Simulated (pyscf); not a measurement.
Single points on ωB97X-D3(BJ)/def2-SVP structures (PySCF, gas phase). MP2 and CC: frozen core, UHF for open shells. ΔMP2 is the change of the MP2 total energy from the triple- to the quadruple-zeta basis.

Question: `[CH2]=[CH][CH2][OH]` → `[CH2]=[C]=[CH2]` + `[OH2]`
Surface: singlet. Broken: C–O, C–H. Formed: H–O. Give ΔE‡ and ΔE from CCSD(T)/def2-TZVPP + ΔMP2(QZVPP), relative to the reactant's lowest minimum found.

Answer: ΔE‡ = 81.2 kcal/mol, ΔE = +21.6 kcal/mol. Zero-point energy shifts the barrier by -4.7 kcal/mol. It is an elimination, with an imaginary mode of 1207i cm⁻¹. A lower saddle leads from the reactant back to itself, by a 1,3-shift of OH between the end carbons (barrier +73.8 kcal/mol at ωB97M-D3(BJ)/def2-TZVP, against +80.1 kcal/mol here). H₂C=CH–CH₂–OH lies 10.6 kcal/mol over its isomer H₂C=C(CH₃)–OH (electronic energy, ωB97M-D3(BJ)/def2-TZVP). This is the saddle that the search found; another between the same sides may lie lower. The CCSD(T) − MP2 part came from the unnamed code, without density fitting, on the same reference.
